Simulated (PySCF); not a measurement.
# C4H6 (methylenecyclopropane) at 6 levels

Aim: a comparison of 6 runs (M06-L/def2-SVP, PBE/def2-SVP, SVWN5/def2-SVP, TPSS/def2-SVP, r2SCAN/def2-SVP, CCSD(T)/def2-SVP) of C4H6 (methylenecyclopropane). The job is set up through a Python script.

Program for the calculation: PySCF 2.14.0.

1 further run of the same task is left out (set aside as unsound or not needed).

**1. The molecule**

C4H6 has 10 atoms, charge 0, and is taken as a singlet. SMILES: `C=C1CC1`. The C3–H7 distance was set to 1.411 Å, away from the relaxed value.

Bond lengths: C1–C2 1.314 Å, C2–C3 1.458 Å, C2–C4 1.458 Å, C3–C4 1.528 Å, C1–H5 1.085 Å, C1–H6 1.085 Å, C3–H8 1.085 Å, C4–H9 1.085 Å, C4–H10 1.085 Å. Some angles: C1–C2–C3 148.4°, C1–C2–C4 148.4°, C3–C2–C4 63.2°, C2–C3–C4 58.4°, C2–C4–C3 58.4°, C2–C1–H5 121.2°, C2–C1–H6 121.2°, C2–C3–H8 118.7°, C4–C3–H8 117.7°, C2–C4–H9 118.7°. A long bond or contact: C3–H7 1.411 Å.

**2. The energy at M06-L/def2-SVP (run 1)**

File input.py:

```python
from pyscf import gto, dft

molecule = gto.M(
    atom='''
C     -2.107595     1.908147    -1.836647
C     -0.256891     0.796213    -0.608382
C      1.305780    -1.443925    -0.245933
C      1.676771     0.933785     1.349469
H     -3.124211     0.940286    -3.330646
H     -2.675344     3.827523    -1.393998
H      0.230811    -3.576836     0.938476
H      2.735906    -1.884609    -1.648298
H      3.352089     2.064371     1.001381
H      1.095094     0.864433     3.314897
''',
    max_memory=1860,
    verbose=3,
    unit='bohr',
    basis='def2-svp',
    charge=0,
)

myscf = dft.RKS(molecule, xc='m06-l')
myscf.conv_tol = 1e-10
myscf.grids.level = 5
myscf.kernel()
if not myscf.converged:
    myscf = myscf.newton().run(myscf.mo_coeff, myscf.mo_occ)

e_tot = myscf.e_tot
print('E = %.10f Eh' % e_tot)
```

Started as:

```sh
OMP_NUM_THREADS=1 python input.py
```

Output:

```text
converged SCF energy = -155.795434498874
E = -155.7954344989 Eh
```

Wall time 36 s (1 thread of Arm Neoverse V2, shared host); peak memory 0.47 GiB.

**3. A single-point energy at PBE/def2-SVP (run 2)**

File run.py:

```python
from pyscf import gto, dft

system = gto.M(
    atom='''
C     -2.107595     1.908147    -1.836647
C     -0.256891     0.796213    -0.608382
C      1.305780    -1.443925    -0.245933
C      1.676771     0.933785     1.349469
H     -3.124211     0.940286    -3.330646
H     -2.675344     3.827523    -1.393998
H      0.230811    -3.576836     0.938476
H      2.735906    -1.884609    -1.648298
H      3.352089     2.064371     1.001381
H      1.095094     0.864433     3.314897
''',
    max_memory=1860,
    charge=0,
    basis='def2-svp',
    unit='bohr',
    verbose=3,
)

mf = dft.RKS(system, xc='pbe')
mf.grids.level = 5
mf.conv_tol = 1e-10
mf.kernel()
if not mf.converged:
    mf = mf.newton().run(mf.mo_coeff, mf.mo_occ)

e_tot = mf.e_tot
print('Final energy', e_tot)
```

Started as:

```sh
OMP_NUM_THREADS=1 python run.py
```

Output:

```text
converged SCF energy = -155.601444570365
Final energy -155.6014445703649
```

It took 17 s on 1 thread of Arm Neoverse V2, shared host; peak memory 0.42 GiB.

Runs 3 to 5 aren't shown in full; the table further down has their settings and results.

**4. The energy at CCSD(T)/def2-SVP (run 6)**

File calc.py:

```python
from pyscf import gto, scf, cc

mol = gto.M(
    atom='''
C   -1.115291   1.009748  -0.971912
C   -0.135941   0.421338  -0.321942
C    0.690989  -0.764092  -0.130142
C    0.887309   0.494138   0.714108
H   -1.653261   0.497578  -1.762502
H   -1.415731   2.025438  -0.737672
H    0.122140  -1.892780   0.496620
H    1.447779  -0.997292  -0.872242
H    1.773849   1.092418   0.529908
H    0.579499   0.457438   1.754168
''',
    basis='def2-svp',
    max_memory=1860,
    charge=0,
    verbose=4,
)

mf = scf.RHF(mol)
mf.conv_tol = 1e-10
mf.kernel()
if not mf.converged:
    mf = mf.newton().run(mf.mo_coeff, mf.mo_occ)

mycc = cc.CCSD(mf, frozen=4)
mycc.kernel()
e_t = mycc.ccsd_t()
etot = mycc.e_tot + e_t
print('E(%s) = %.9f' % ('CCSD(T)', etot))
```

Started as:

```sh
OMP_NUM_THREADS=1 python calc.py
```

Output:

```text
PySCF version 2.14.0

[... 66 lines left out ...]
converged SCF energy = -154.735828128759
[... 12 lines left out ...]
Init t2, MP2 energy = -155.279749995071  E_corr(MP2) -0.543921866311751
[... 11 lines left out ...]
CCSD converged
[... 2 lines left out ...]
E(CCSD(T)) = -155.345340867
```

Run time: 26 s. Hardware: 1 thread of Arm Neoverse V2, shared host; peak memory 0.42 GiB.

**5. Overview of the runs**

```
run             level  integration grid  frozen core orbitals  energy (Eh)  dipole moment (D) of the reference  HOMO energy (eV)  LUMO energy (eV)  wall time
  1    M06-L/def2-SVP                 5                     –  -155.795434                                0.34             -6.43             -0.93       36 s
  2      PBE/def2-SVP                 5                     –  -155.601445                                0.34             -6.22             -1.12       17 s
  3    SVWN5/def2-SVP                 5                     –  -154.348578                                0.36             -6.34             -1.24       11 s
  4     TPSS/def2-SVP                 5                     –  -155.851371                                0.33             -6.27             -0.94       38 s
  5   r2SCAN/def2-SVP                 5                     –  -155.711375                                0.35             -6.47             -0.92       37 s
  6  CCSD(T)/def2-SVP                 –                     4  -155.345341                                0.34             -9.90              3.61       26 s
```

**6. Results**

```
                                          quantity          value
                               run 6: total energy  -155.34534 Eh
       run 6: dipole moment (Hartree–Fock density)         0.34 D
        run 6: HOMO energy (Hartree–Fock orbitals)       -9.90 eV
        run 6: LUMO energy (Hartree–Fock orbitals)        3.61 eV
      run 6: HOMO–LUMO gap (Hartree–Fock orbitals)       13.51 eV
run 6: correlation energy (4 core orbitals frozen)     -609.5 mEh
                             run 6: (T) correction     -21.62 mEh
                              run 6: T1 diagnostic          0.010
```

Over runs 1, 2, 3, 4, 5 the dipole moment (its size) runs from 0.33 D (TPSS/def2-SVP) to 0.36 D (SVWN5/def2-SVP). Over runs 1, 2, 3, 4, 5 the HOMO–LUMO gap runs from 5.09 eV (SVWN5/def2-SVP) to 5.55 eV (r2SCAN/def2-SVP). Totals of different functionals can't be ranked against each other. All runs together took 2.7 min, the longest 38 s.
